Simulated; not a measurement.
# Molecular dynamics of C2H5O, charge -1

The input (input.yaml):

```yaml
crystal:
  periodic: [false, false, false]
  atoms:
    - { symbol: C, position_ang: [-0.348276, 0.878553, -0.124799] }
    - { symbol: C, position_ang: [-0.13435, -0.595461, -0.278729] }
    - { symbol: O, position_ang: [0.753385, -1.323215, 0.808755] }
    - { symbol: H, position_ang: [-0.460422, 0.236356, -1.287335] }
    - { symbol: H, position_ang: [0.518945, 1.496298, -0.409129] }
    - { symbol: H, position_ang: [-0.869352, 1.341443, 0.753847] }
    - { symbol: H, position_ang: [-1.08137, -1.137232, -0.140881] }
    - { symbol: H, position_ang: [1.621448, -0.896741, 0.678273] }
total_charge: -1
magnetization:
  spin_polarized: true
basis:
  gaussian: { orbitals: "6-31G" }
hamiltonian:
  xc: r2scanh
  dispersion: d4
md:
  timestep: 0.5
  n_steps: 200
  ensemble: nve
  temperature: 300.0
  initial_velocities: maxwell_boltzmann
  seed: 12670
```

Launched with:

```bash
$ dft run input.yaml --threads 1 --pin off --max-ram 2048MiB --backend cpu --events-out ev --progress --plain --runs-dir out
```

It starts at the highest image of a converged band, a first-order saddle point between two minima.

Output, in part (step lines, the closing report, with atoms numbered from 0):

```
md step     0: t =     0.00 fs  T =   300.0 K  F+E_penalty+E_count = -4193.72025023 eV  E_kin = 0.232668 eV  conserved = -4193.48758223 eV  (26 SCF iters)
md step     1: t =     0.50 fs  T =   283.4 K  F+E_penalty+E_count = -4193.70728903 eV  E_kin = 0.219807 eV  conserved = -4193.48748240 eV  (32 SCF iters)
md step     2: t =     1.00 fs  T =   238.9 K  F+E_penalty+E_count = -4193.67201490 eV  E_kin = 0.185243 eV  conserved = -4193.48677161 eV  (32 SCF iters)
md step     3: t =     1.50 fs  T =   181.2 K  F+E_penalty+E_count = -4193.62617110 eV  E_kin = 0.140500 eV  conserved = -4193.48567089 eV  (32 SCF iters)
md step     4: t =     2.00 fs  T =   132.0 K  F+E_penalty+E_count = -4193.58709319 eV  E_kin = 0.102384 eV  conserved = -4193.48470955 eV  (32 SCF iters)
md step     5: t =     2.50 fs  T =   109.9 K  F+E_penalty+E_count = -4193.56962744 eV  E_kin = 0.085203 eV  conserved = -4193.48442448 eV  (27 SCF iters)
md step     6: t =     3.00 fs  T =   120.2 K  F+E_penalty+E_count = -4193.57817004 eV  E_kin = 0.093212 eV  conserved = -4193.48495839 eV  (28 SCF iters)
md step     7: t =     3.50 fs  T =   152.9 K  F+E_penalty+E_count = -4193.60456705 eV  E_kin = 0.118614 eV  conserved = -4193.48595289 eV  (33 SCF iters)
[... lines left out ...]
Total energy: -4194.44075903 eV, -154.1428548001 hartree
Atom 0 at    -0.437641     0.892326    -0.220655 Å, force     3.051695     0.022720     2.902868 eV/Å
Atom 1 at    -0.079344    -0.671022    -0.339484 Å, force     0.398331     1.947840    -0.052202 eV/Å
Atom 2 at     0.836723    -1.298009     0.928806 Å, force    -0.110092     0.229888    -1.702889 eV/Å
Atom 3 at    -0.959112     1.295526    -1.009803 Å, force    -2.097571     0.116477    -2.554990 eV/Å
Atom 4 at     0.413889     1.593277    -0.260064 Å, force     1.395138    -0.673071    -0.585124 eV/Å
Atom 5 at    -0.813395     1.500518     0.664206 Å, force    -1.098334    -1.227339     0.563633 eV/Å
Atom 6 at    -1.003981    -1.114581    -0.040277 Å, force    -1.650903    -0.888404     0.246785 eV/Å
Atom 7 at     1.178515    -1.898429     0.201386 Å, force     0.111737     0.471889     1.181920 eV/Å
Dipole moment:    -0.094231     0.197402    -0.055088 e Å
```

The steps, from the saved trajectory:

```tsv
time (fs)	T (K)	potential energy less start (eV)	conserved less start (meV/atom)
0.0	300	0.000	0.00
3.0	120	0.142	0.33
6.0	147	0.121	0.21
9.0	157	0.113	0.23
12.0	382	-0.062	0.21
15.0	923	-0.481	0.24
18.0	1743	-1.120	-0.16
21.0	1469	-0.906	0.08
24.0	944	-0.497	0.29
27.0	1391	-0.848	-0.24
30.0	1427	-0.872	0.26
33.0	1508	-0.937	-0.01
36.0	1234	-0.722	0.28
39.0	1708	-1.094	-0.34
42.0	1683	-1.074	-0.19
45.0	1333	-0.800	0.14
48.0	969	-0.517	0.21
51.0	1125	-0.641	-0.14
54.0	1119	-0.633	0.29
57.0	1533	-0.956	-0.03
60.0	1298	-0.774	0.00
63.0	1063	-0.593	-0.14
66.0	1165	-0.673	-0.19
69.0	1108	-0.626	0.16
72.0	1331	-0.799	0.05
75.0	1234	-0.724	0.03
78.0	1343	-0.811	-0.21
81.0	1401	-0.852	0.17
84.0	1627	-1.029	0.01
87.0	1276	-0.757	-0.06
90.0	834	-0.413	0.07
93.0	1093	-0.615	0.04
96.0	1506	-0.936	-0.10
99.0	1332	-0.800	0.15
```

All steps were run. The conserved energy stayed within 0.48 meV per atom of its start (net change 0.026 meV per atom), so the integration is sound. The system heated up, since it started high on the potential surface and ran downhill. A run of 0.1 ps of so small a system gives no equilibrium averages. The orbitals stay closed-shell, which can raise the energy where a bond breaks towards radicals; this wasn't checked here. Limits of this set-up: no polarisation functions, an anion without diffuse functions, the dipole of an ion depends on the origin.

The step under study would form C2–H4 and break C1–H4. These pairs go: C2–H4 1.35 → 2.26 Å, C1–H4 1.33 → 1.03 Å. In the last frame they stand as before the step (other bonds may differ from the relaxed reactants and products). It ends as one piece, C2H5O (total charge -1). Pairs count as bonded within 1.25 times the sum of covalent radii (0.12 Å more for H–H).

Last frame:

```xyz
8
Properties=species:S:1:pos:R:3
C -0.438 0.892 -0.221
C -0.079 -0.671 -0.340
O 0.837 -1.298 0.929
H -0.959 1.296 -1.010
H 0.414 1.593 -0.260
H -0.813 1.500 0.664
H -1.004 -1.115 -0.040
H 1.179 -1.898 0.201
```

The run took 10 min on 1 thread of Arm Neoverse V1, with other jobs on the host, peak memory 0.14 GiB.
